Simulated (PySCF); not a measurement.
Compound: C3H5OP.
SMILES: `COCC#P`

Method used: TDDFT CAM-B3LYP/def2-SVPD, vertical, gas phase, core orbitals frozen in the response (PySCF). Isolated species at its GFN2-xTB geometry (one conformer only). Torsions of this conformer, `[CH3:1][O:2][CH2:3][C:4]#[P:5]`: C1–O2–C3–C4 65°.

Question: What does the calculation give for the low-lying excited states?

Answer: 

| state | λ (nm) | E (eV) | f | main configurations (H = HOMO, L = LUMO) |
| --- | --- | --- | --- | --- |
| S1 | 304.0 | 4.08 | 0.0001 | H→L (90%) |
| S2 | 269.8 | 4.59 | 0.0005 | H→L+1 (48%), H-1→L (46%) |
| S3 | 261.5 | 4.74 | 0.0003 | H-1→L+1 (85%) |
| S4 | 212.8 | 5.83 | 0.0033 | H-2→L (87%), H-1→L (8%) |
| S5 | 196.7 | 6.30 | 0.0049 | H-2→L+1 (88%) |
| S6 | 172.1 | 7.20 | 0.115 | H→L+2 (61%), H-3→L (9%) |
| S7 | 170.8 | 7.26 | 0.015 | H-3→L (55%), H-4→L (26%), H→L+2 (8%) |
| S8 | 167.5 | 7.40 | 0.635 | H→L+1 (32%), H-1→L (28%), H→L+2 (16%) |

Triplets (Tamm–Dancoff): T1 3.26 eV, H-1→L (49%), H→L+1 (42%); T2 3.58 eV, H→L (80%), H-1→L+1 (15%); T3 3.68 eV, H→L+1 (53%), H-1→L (40%).

The lowest singlet lies at 4.08 eV (304 nm, ultraviolet) and is dark (f under 0.0005); its leading configuration is HOMO→LUMO (90%). The strongest level in the table is S8 at 7.40 eV (167 nm, f = 0.635). It is the last of those listed, so stronger ones may follow. Löwdin shares by element: HOMO carbon 50% or more, phosphorus 41%; LUMO phosphorus 52%, carbon 39% or more, oxygen 5%. Orbital energies (eV): HOMO-3 -11.00, HOMO-2 -9.38, HOMO-1 -9.17, HOMO -8.88, LUMO -0.36, LUMO+1 -0.02, LUMO+2 1.32. Of the 8 states listed, 3 reach f = 0.01 and 3 stay under 0.0005. Weighted by f, the mean energy of these states is 7.35 eV. No computed singlet lies in the visible range (380 to 750 nm); the lowest, at 304 nm, stands 0.82 eV above its violet end (3.26 eV); a Tamm–Dancoff triplet lies at 381 nm, without intensity as long as spin–orbit coupling is left out. The window holds the lowest 8 singlets.

The TDDFT CAM-B3LYP/def2-SVPD run behind this (10 atoms in its input) took 14 s of wall time on one thread of Arm Neoverse V2, with a peak memory of 0.62 GiB. The host was shared, so the time is rough.
